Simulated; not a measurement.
PBE against CCSD(T) for [LiF]+. Each level is taken at its own relaxed geometries (where no basis is named, def2-TZVP; correlated levels with the program's default frozen cores; DFT functionals carry a dispersion term only where D3 is named).

The structure compared is the lowest at CCSD(T) among those that both levels reach and that pass the checks made (modes over 15 cm⁻¹, clear bonding, no singlet with degenerate open orbitals and, where defined, T1 under 0.022 for singlets or 0.03 for open shells and <S²> within 0.1 of the pure value). Its geometry at CCSD(T):

```xyz
2

Li    -0.5465    -0.4522    -0.7476
F      0.5465     0.4522     0.7476
```
Charge +1, spin multiplicity 2.

```tsv
quantity	PBE	r2SCAN	B3LYP (VWN5)	PBE0	CCSD(T)
mean F–Li bond of the doublet (Å)	[?]	2.080	2.040	2.044	2.061
highest mode of the doublet (cm⁻¹)	[?]	267	301	294	280
```

Task: Estimate the withheld PBE values from the levels shown.

Result: 
- mean F–Li bond of the doublet (Å), PBE: 2.058
- highest mode of the doublet (cm⁻¹), PBE: 296

PBE − CCSD(T): mean F–Li bond of the doublet (Å) -0.003; highest mode of the doublet (cm⁻¹) +15.

Open shells are unrestricted. CCSD(T) started from a stationary point reached with PBE0/def2-TZVP. Multiplicity 4 is left out (unconverged or unlike at the two levels, or too high above the lowest end found). The multiplicity alone is fixed; the levels may sit in different spatial states. 

CCSD(T) is a level with limits of its own, so these are differences from it and not errors. Differences are taken before rounding.
Like structures have the same bonds, angles within 12° and torsions within 30°; open shells and d-metal species must also agree within 0.045 Å and 12 % in the top mode, and such a diatomic may not be both longer by over 0.015 Å and stiffer by over 3 % at one level, to screen out the grossest mismatches of electronic state.
CCSD(T): Frozen core orbitals: 1, fewer than the noble-gas cores hold.
Bonds are judged by distance (1.2 times the sum of covalent radii, 1.32 for bridging hydrogen, 1.5 where pieces are held stiffly; atoms across a flat four-ring of two O, N, S or halogen bridges, and doubly bridged s-block atoms, are not joined).
